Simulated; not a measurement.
2H MoSe2

The numbers are results of r²SCAN-D4 (plane waves, PAW), not measurements.

Cell: relaxed at this level.

For 2H MoSe2, the interlayer binding energy comes out as 20.0 meV/Å², the layer repeat distance is 6.583 Å and the gap between the layers comes out as 3.273 Å.

Static lattice: no zero-point or thermal effects.

Cost on a shared machine: about 6 core-minutes (a rough figure).
